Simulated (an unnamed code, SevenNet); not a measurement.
For 1T (CdI2-type) VSe₂, the machine-learned potential SevenNet-0 (trained on PBE and PBE+U data) gives:

equilibrium lattice constant a: 3.352 Å
c axis length: 6.558 Å

Q: What does r²SCAN-D4 (unnamed code, PAW, non-magnetic: run without spin polarisation) give for the same quantities?

A: 
- lattice constant a: 3.334 Å (decreases by 0.5 %)
- lattice parameter c: 6.275 Å (shrinks by 4.3 %)

Changes are worked out from the printed values.

Unless a cell is named, each level is at its own relaxed cell (SevenNet-0 21.27, r²SCAN-D4 20.14 Å³/atom).

The unnamed code's density-functional and Hartree–Fock values are scalar-relativistic unless marked +SOC, with PAW data made under PBE.
